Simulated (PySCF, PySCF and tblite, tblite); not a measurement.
# C₆H₁₀: a path driven as ring inversion, and NMR exchange, part 2 of 2

PySCF and tblite. Atoms count from 0. Earlier steps stand in the parts before.

## 13. Single-point energy, saddle of leg 1: PBE0/pcSseg-1

What the job is given:

```
{"job": {"kind": "sp", "xc": "PBE0", "basis": "pcSseg-1", "pop": false}, "charge": 0, "multiplicity": 1}
C      1.565887    -0.003896    -0.143367
C      1.035585     1.110972     0.371625
C     -0.433735     1.363580     0.208077
C     -1.290135     0.103783     0.446819
C     -0.599333    -1.210075     0.034724
C      0.659408    -0.992785    -0.814450
H      2.638503    -0.207223    -0.068398
H      1.660892     1.853388     0.876951
H     -0.775430     2.183703     0.857271
H     -0.604988     1.715014    -0.827136
H     -2.243647     0.222389    -0.091392
H     -1.552380     0.050412     1.514777
H     -1.305303    -1.865120    -0.499977
H     -0.293936    -1.760217     0.938916
H      1.169825    -1.951507    -0.991382
H      0.368788    -0.612418    -1.813058
```

What it wrote:

```text
coarse grid: 12720 points
cycle   1  E = -234.2404079257  dE =  6.010e-01  |g| = 3.726e-01  |ddm| = 3.473e+00
cycle   2  E = -234.2302355731  dE =  1.017e-02  |g| = 4.372e-01  |ddm| = 7.503e-01
cycle   3  E = -234.2802949181  dE = -5.006e-02  |g| = 3.539e-02  |ddm| = 4.227e-01
cycle   4  E = -234.2805401192  dE = -2.452e-04  |g| = 9.433e-03  |ddm| = 4.328e-02
cycle   5  E = -234.2805556897  dE = -1.557e-05  |g| = 5.204e-03  |ddm| = 1.324e-02
cycle   6  E = -234.2805624328  dE = -6.743e-06  |g| = 8.847e-04  |ddm| = 5.084e-03
final grid: 120968 points
cycle   7  E = -234.3187124651  dE = -3.060e-05  |g| = 8.089e-03  |ddm| = 2.944e-02
cycle   8  E = -234.3187030379  dE =  9.427e-06  |g| = 1.023e-02  |ddm| = 1.584e-02
cycle   9  E = -234.3187297964  dE = -2.676e-05  |g| = 7.078e-04  |ddm| = 8.958e-03
cycle  10  E = -234.3187298850  dE = -8.869e-08  |g| = 3.755e-04  |ddm| = 8.700e-04
cycle  11  E = -234.3187299209  dE = -3.586e-08  |g| = 4.932e-05  |ddm| = 3.368e-04
cycle  12  E = -234.3187299214  dE = -4.968e-10  |g| = 2.031e-05  |ddm| = 6.440e-05
converged SCF energy = -234.3187299214
```

Run time: 11 s. Hardware: 1 thread of Intel Xeon Platinum 8259CL at 2.50GHz, shared host; peak memory 0.59 GiB.

This run: HOMO -6.90 eV, LUMO 0.52 eV; dipole 0.33 D.

**Single-point energy, minimum 1: PBE0/pcSseg-1**

What the job is given:

```
{"job": {"kind": "sp", "xc": "PBE0", "basis": "pcSseg-1", "pop": false}, "charge": 0, "multiplicity": 1}
C      1.563717     0.005295    -0.109019
C      1.020906     1.136391     0.355499
C     -0.449063     1.359765     0.159993
C     -1.257929     0.100505     0.511614
C     -0.629074    -1.205052    -0.017973
C      0.675519    -0.985433    -0.800724
H      2.632808    -0.199879     0.002409
H      1.628610     1.892756     0.861576
H     -0.810302     2.218070     0.746078
H     -0.631939     1.619231    -0.900528
H     -2.286508     0.216478     0.135830
H     -1.339591     0.044168     1.608008
H     -1.344097    -1.750914    -0.653168
H     -0.406955    -1.870320     0.830708
H      1.187500    -1.946115    -0.961174
H      0.429349    -0.601438    -1.809533
```

What it wrote:

```text
coarse grid: 12720 points
cycle   1  E = -234.2403256805  dE =  6.017e-01  |g| = 3.727e-01  |ddm| = 3.476e+00
cycle   2  E = -234.2301405112  dE =  1.019e-02  |g| = 4.374e-01  |ddm| = 7.500e-01
cycle   3  E = -234.2802258828  dE = -5.009e-02  |g| = 3.535e-02  |ddm| = 4.208e-01
cycle   4  E = -234.2804710305  dE = -2.451e-04  |g| = 9.243e-03  |ddm| = 4.277e-02
cycle   5  E = -234.2804869021  dE = -1.587e-05  |g| = 4.732e-03  |ddm| = 1.301e-02
cycle   6  E = -234.2804926249  dE = -5.723e-06  |g| = 2.490e-04  |ddm| = 4.684e-03
final grid: 120968 points
cycle   7  E = -234.3187156960  dE = -3.189e-05  |g| = 8.023e-03  |ddm| = 2.996e-02
cycle   8  E = -234.3187072954  dE =  8.401e-06  |g| = 9.990e-03  |ddm| = 1.573e-02
cycle   9  E = -234.3187328886  dE = -2.559e-05  |g| = 4.125e-04  |ddm| = 8.726e-03
cycle  10  E = -234.3187329245  dE = -3.595e-08  |g| = 1.094e-04  |ddm| = 5.456e-04
cycle  11  E = -234.3187329271  dE = -2.610e-09  |g| = 4.543e-05  |ddm| = 1.447e-04
cycle  12  E = -234.3187329277  dE = -5.198e-10  |g| = 3.547e-06  |ddm| = 4.965e-05
converged SCF energy = -234.3187329277
```

It took 11 s on 1 thread of Intel Xeon Platinum 8259CL at 2.50GHz, shared host; peak memory 0.59 GiB.

This run: HOMO -6.91 eV, LUMO 0.51 eV; dipole 0.33 D.

## 14. The path in numbers

What the job is given:

```
{"job": {"smiles": "C1=CCCCC1", "charge": 0, "mult": 1, "motion": "ring", "what": "6-membered ring", "atoms": [0, 1, 2, 3, 4, 5], "ring": [0, 1, 2, 3, 4, 5], "study": "path", "level": {"kind": "nmr", "xc": "PBE0", "basis": "pcSseg-1"}, "fields": [90, 270, 360], "first": 1, "seed": 193, "refine": {"xc": "PBE0", "basis": "def2-SVP"}, "kind": "path"}, "charge": 0, "multiplicity": 1}
C      1.470010     0.071037    -0.448664
C      0.998100     1.164590     0.125553
C     -0.407140     1.294481     0.628061
C     -1.303835     0.198311     0.058588
C     -0.611229    -1.153822     0.188766
C      0.656385    -1.168654    -0.661545
H      2.490574     0.035629    -0.805737
H      1.633991     2.028401     0.266022
H     -0.397845     1.235861     1.722096
H     -0.799934     2.280077     0.364609
H     -1.498342     0.401000    -0.996844
H     -2.261742     0.188612     0.582682
H     -1.281105    -1.957421    -0.124107
H     -0.347954    -1.321630     1.235418
H      1.261067    -2.047866    -0.423943
H      0.391399    -1.239663    -1.722365
```

What it wrote:

```text
stationary points (kcal/mol above the start)
  n  kind          group   xTB      DFT    lowest mode
  0  minimum      C2       0.00     0.00     147.5
  1  saddle       C1       4.25     5.72     -84.5
  2  intermediate Cs       4.14     5.71      45.2
  3  saddle       C1       4.25     5.72     -83.1
  4  minimum      C2       0.00     0.00     147.7

GFN2-xTB energies: T/K, barrier G, reaction G (kcal/mol), k forward, k back (1/s)
 150.00     4.25     0.00   2.05e+06   2.06e+06
 200.00     4.31     0.00   8.08e+07   8.12e+07
 250.00     4.40     0.00   7.41e+08   7.44e+08
 298.15     4.50     0.00   3.12e+09   3.13e+09
 350.00     4.63     0.00   9.44e+09   9.47e+09
 400.00     4.76     0.00    2.1e+10    2.1e+10
 500.00     5.05     0.00   6.44e+10   6.46e+10

PBE0-D3(BJ)/def2-SVP energies: T/K, barrier G, reaction G (kcal/mol), k forward, k back (1/s)
 150.00     5.76     0.00   1.27e+04   1.27e+04
 200.00     5.83     0.00   1.78e+06   1.79e+06
 250.00     5.92     0.00    3.5e+07   3.51e+07
 298.15     6.02     0.00   2.41e+08   2.42e+08
 350.00     6.15     0.00   1.07e+09   1.07e+09
 400.00     6.28     0.00   3.11e+09   3.12e+09
 500.00     6.57     0.00    1.4e+10    1.4e+10

PBE0/pcSseg-1 + D3(BJ) energies: T/K, barrier G, reaction G (kcal/mol), k forward, k back (1/s)
 150.00     5.71     0.00   1.49e+04    1.5e+04
 200.00     5.78     0.00   2.01e+06   2.02e+06
 250.00     5.87     0.00   3.86e+07   3.88e+07
 298.15     5.97     0.00   2.62e+08   2.63e+08
 350.00     6.10     0.00   1.14e+09   1.15e+09
 400.00     6.23     0.00   3.31e+09   3.32e+09
 500.00     6.52     0.00   1.47e+10   1.47e+10
```

Barriers by level (kcal/mol; entropies in cal/(mol K)). Zero-point and thermal terms come from xTB in every row. ΔG‡ leaves symmetry out; the rate counts equivalent paths (a factor of 2) and all 2 saddles; effective ΔG‡, where given, is the barrier that would give that rate by Eyring's equation alone:

```tsv
level	ΔE‡	with zero-point	ΔH‡	ΔS‡	ΔG‡ (298 K)	ΔE of reaction	k at 298 K (1/s)	effective ΔG‡
GFN2-xTB	4.25	4.17	3.79	-2.4	4.50	0.00	3.1e+09	4.50
PBE0-D3(BJ)/def2-SVP	5.77	5.69	5.31	-2.4	6.02	0.00	2.4e+08	6.02
PBE0/pcSseg-1 + D3(BJ)	5.72	5.64	5.26	-2.4	5.97	0.00	2.6e+08	5.97
```

Sites that the driver pairs across this motion, and where their lines would merge (no couplings; faster rotations or exchange between molecules can average them sooner):

```tsv
nucleus	sites: shielding (ppm)	proton frequency (MHz)	spread (Hz)	coalescence (K)	lines at 298 K
¹H	H10, H13: 29.89; H11, H12: 29.68	90	18	115	1
¹H	H10, H13: 29.89; H11, H12: 29.68	270	56	120	1
¹H	H10, H13: 29.89; H11, H12: 29.68	360	74	122	1
¹H	H8, H15: 29.20; H9, H14: 29.34	90	13	113	1
¹H	H8, H15: 29.20; H9, H14: 29.34	270	38	119	1
¹H	H8, H15: 29.20; H9, H14: 29.34	360	51	120	1
```

## 15. Results

The summary covers parts 1 to 2.

| quantity | value |
| --- | --- |
| barrier (PBE0/pcSseg-1 + D3(BJ)) | ΔE‡ 5.7, ΔG‡(298 K) 6.0 kcal/mol |
| barrier (GFN2-xTB) | ΔE‡ 4.2 kcal/mol |
| rate at 298 K | 2.6e+08 s⁻¹ |
| end of the path | the start, renumbered or mirrored |
| coalescence of ¹H H10 | 122 K at 360 MHz |

DFT puts the top 5.7 kcal/mol above the start (xTB: 4.2); the rate from the DFT barrier is 2.6e+08 s⁻¹ at 298 K. An error of 1.4 kcal/mol changes that rate tenfold. The ¹H lines of H10 and its partners, 74 Hz apart at 360 MHz, merge at 122 K, so by this path alone the exchange at 298 K is fast for them; other paths were not followed.
